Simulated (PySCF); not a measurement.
Several orderings of computed values.

Each SMILES stands for a single optimised conformer of the isolated species (atoms past krypton carry core potentials, spin–orbit coupling is left out). Electronic properties by PySCF.

The conformers computed, where there is a choice (atom-mapped SMILES and torsion angles):
- `[CH2:1]=[CH:2][C:3](=[O:4])[CH:5]([CH3:6])[CH3:7]`: C1–C2–C3–O4 -2°, C2–C3–C5–C6 -71°
- `[CH3:1][O+:2]([CH3:3])[BH2-:4][CH:5]1[CH2:6][CH2:7][CH2:8]1`: C1–O2–B4–C5 -57°, O2–B4–C5–C6 -160°
- `[CH3:1][CH2:2][NH:3][SiH3:4]`: C1–C2–N3–Si4 -148°
- `[CH3:1][O:2][CH:3]1[C:4]([CH3:5])=[C:6]1[CH3:7]`: C1–O2–C3–C4 153°
- `[CH2:1]=[C:2]([O:3][CH3:4])[C+:5]([CH3:6])[CH2:7][CH3:8]`: C1–C2–O3–C4 0°, C1–C2–C5–C6 -3°, C2–C5–C7–C8 180°

The conformers of `C1C[C@H]2CC[C@@H]1O2` aren't listed.

**Question.** Rank by smallest rotational constant, lowest first (PBE0-D3(BJ)/def2-SVP).
A. `C=CC(=O)C(C)C`
B. `CCN[SiH3]`
C. `[CrH]` [sextet]
D. `C[O+](C)[BH2-]C1CCC1`
E. `C=C(OC)[C+](C)CC`
F. `COC1C(C)=C1C`
G. `C[N]=[Ta]([Br])([Br])[Br]`

**Answer.** G (0.386 GHz), E (0.971 GHz), D (1.022 GHz), F (1.362 GHz), A (1.456 GHz), B (2.361 GHz), C (184.918 GHz).

**Question.** Give the two extremes of that set in cm⁻¹.

**Answer.** `C[N]=[Ta]([Br])([Br])[Br]`: 0.0129 cm⁻¹; `[CrH]` [sextet state]: 6.1682 cm⁻¹.

**Question.** Rank by HOMO–LUMO gap, highest first (B3LYP/def2-SVPD at PBE0-D3(BJ)/def2-SVP geometries).
A. `[H][Sn]([H])([NH]C)[NH]C`
B. `C1C[C@H]2CC[C@@H]1O2`
C. `[Cl][Ge]([Cl])([Cl])[Br]`
D. `C[O+](C)[BH2-]C1CCC1`
E. `N(CC)[SiH3]`
F. `C[N]=[Ta]([Br])([Br])[Br]`
G. `[CH3][Sn]([CH3])([CH3])[OH]`

**Answer.** B (7.61 eV), D (7.03 eV), G (6.87 eV), E (6.68 eV), A (6.07 eV), C (5.95 eV), F (5.01 eV).

**Question.** Rank by static isotropic polarisability, highest first (B3LYP/def2-SVPD at PBE0-D3(BJ)/def2-SVP geometries).
A. `C[N]=[Ta]([Br])([Br])[Br]`
B. `COC1C(C)=C1C`
C. `CCN[SiH3]`
D. `C[O+](C)[BH2-]C1CCC1`
E. `[Cl][Ge]([Cl])([Cl])[Br]`
F. `C1[C@H]2CC[C@@H](C1)O2`
G. `[CH3][Sn]([CH3])([CH3])[OH]`

**Answer.** A (132.4 au), D (94.4 au), E (92.8 au), G (83.6 au), B (78.8 au), F (69.2 au), C (64.1 au).

**Question.** Give the two extremes of that set as polarisability volumes in Å³.

**Answer.** `CCN[SiH3]`: 9.50 Å³; `C[N]=[Ta]([Br])([Br])[Br]`: 19.62 Å³.

**Question.** Rank by vertical ionisation energy, highest first (ΔSCF B3LYP/def2-SVPD at PBE0-D3(BJ)/def2-SVP geometries).
A. `CCN[SiH3]`
B. `C1C[C@H]2CC[C@@H]1O2`
C. `[CH3][Sn]([CH3])([CH3])[OH]`
D. `C[NH][SnH2][NH]C`
E. `C[O+](C)[BH2-]C1CCC1`

**Answer.** B (9.61 eV), C (9.37 eV), E (8.98 eV), A (8.84 eV), D (8.11 eV).

**Question.** By how much do the two ends of that ranking differ?

**Answer.** By 1.50 eV, between `C1C[C@H]2CC[C@@H]1O2` and `[H][Sn]([H])([NH]C)[NH]C`.

**Question.** Rank by HOMO energy, lowest first (B3LYP/def2-SVPD at PBE0-D3(BJ)/def2-SVP geometries).
A. `C[N]=[Ta]([Br])([Br])[Br]`
B. `CCN[SiH3]`
C. `COC1C(C)=C1C`
D. `[CH3][Sn]([CH3])([CH3])[OH]`

**Answer.** A (-7.69 eV), D (-7.32 eV), C (-6.66 eV), B (-6.54 eV).

**Question.** Give the two extremes of that set in hartree.

**Answer.** `C[N]=[Ta]([Br])([Br])[Br]`: -0.283 Eh; `CCN[SiH3]`: -0.241 Eh.

**Question.** Rank by lowest triplet excitation (Tamm–Dancoff), highest first (TDA B3LYP/def2-SVPD at PBE0-D3(BJ)/def2-SVP geometries).
A. `[CH3][Sn]([CH3])([CH3])[OH]`
B. `C1C[C@H]2CC[C@@H]1O2`
C. `[BH2-](C1CCC1)[O+](C)C`
D. `CCN[SiH3]`
E. `O=C(C=C)C(C)C`

**Answer.** B (6.61 eV), C (6.28 eV), A (5.53 eV), D (5.37 eV), E (3.15 eV).

Wall-clock times: PBE0-D3(BJ)/def2-SVP geometry optimisation (7 runs, 2 to 23 atoms), 6.3 s to 7.9 min each; TDDFT B3LYP/def2-SVPD (9 runs, 5 to 23 atoms), 29 s to 14 min each. They ran on one thread of various AMD EPYC, Arm Neoverse and Intel Xeon processors (where recorded). The times give a sense of scale, and aren't a controlled comparison. Some hosts were shared, so the times are rough.
